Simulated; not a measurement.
Input for the program: R-CCSD(T)/aug-cc-pV(D+d)Z on H2S (SMILES S) with ghost functions, monomers drawn apart or pushed together. Files ending in .json are basis or fitting sets from the Basis Set Exchange.

Input:
```yaml
crystal:
  periodic: [false, false, false]
  atoms:
    - {symbol: S, position_ang: [0.17902421, 0.15321057, -0.49990647]}
    - {symbol: H, position_ang: [0.31789063, -1.17979088, -0.42046149]}
    - {symbol: H, position_ang: [0.66804189, 0.33445388, 0.73996336]}
basis:
  gaussian:
    orbitals: aug-cc-pV_D+d_Z.json
    ghost_atoms:
      - {symbol: C, position_ang: [-1.25584402, -0.32230364, 3.48516814]}
      - {symbol: C, position_ang: [0.00100781, -0.05769331, 3.68197058]}
      - {symbol: C, position_ang: [1.26215356, 0.21040852, 3.86071746]}
      - {symbol: H, position_ang: [-1.91208791, -0.58111570, 4.30799328]}
      - {symbol: H, position_ang: [-1.68091274, -0.28720001, 2.48821701]}
      - {symbol: H, position_ang: [1.60016307, 1.22086680, 4.06083475]}
      - {symbol: H, position_ang: [2.01451429, -0.56941128, 3.82676443]}
magnetization: {spin_polarized: false}
correlation: {method: ccsd_t, electrons: outside_noble_gas}
scf: {lower_state_search: off}
```

The log:

```
WARN dft: RAYON_NUM_THREADS=1 ignored (pool sized by the plan → 1); use --threads N
Functional definition: HF
these checks for a lower state are left out or cut short: stability, starts, cluster_reference, orbital_swaps, neighbouring_geometries, increment
integrals: 0.39 GiB planned
1192 factors; integrals over basis functions are off by at most 1.1e-3 eV
mean field: 0.32 GiB planned
mean field evaluation 1: about -10848.6759 eV, gradient 1.1e1 eV
mean field evaluation 2: about -10848.6758 eV, gradient 1.1e1 eV
mean field evaluation 4: about -10849.2291 eV, gradient 1.3e0 eV
mean field evaluation 8: about -10849.2424 eV, gradient 4.9e-4 eV
mean field -10849.24238333 eV, -398.7023037069 hartree, gradient 1.6e-6 eV, S^2 0.000000; 0 other end points of the search recorded, 0 dependent functions left out
5 core orbitals not correlated
reference -10849.24238333 eV, -398.7023037069 hartree; 4, 4 occupied and 146, 146 virtual orbitals, 1192 factors
second order -4.27482876 eV of doubles, -0.00000000 eV of singles
coupled cluster: 1.06 GiB planned
cycle   1  -4.75820123 eV  change   -4.8e-1 eV  update   4.9e-2
cycle   2  -4.91454575 eV  change   -1.6e-1 eV  update   1.6e-2
cycle   3  -4.92458244 eV  change   -1.0e-2 eV  update   3.9e-3
cycle   4  -4.92417641 eV  change    4.1e-4 eV  update   1.1e-3
cycle   5  -4.92379966 eV  change    3.8e-4 eV  update   3.0e-4
cycle   6  -4.92373129 eV  change    6.8e-5 eV  update   1.0e-4
cycle   7  -4.92372929 eV  change    2.0e-6 eV  update   3.4e-5
cycle   8  -4.92373184 eV  change   -2.5e-6 eV  update   1.2e-5
cycle   9  -4.92373023 eV  change    1.6e-6 eV  update   4.4e-6
perturbative correction -0.14272578 eV, -0.0052450757 hartree
Total energy: -10854.30883935 eV, -398.8884925312 hartree
Checks for a lower state left out: stability, starts, cluster_reference, orbital_swaps, neighbouring_geometries, increment
```

The calculation finished and met its thresholds.

Cost: around 11 core-seconds (rough).
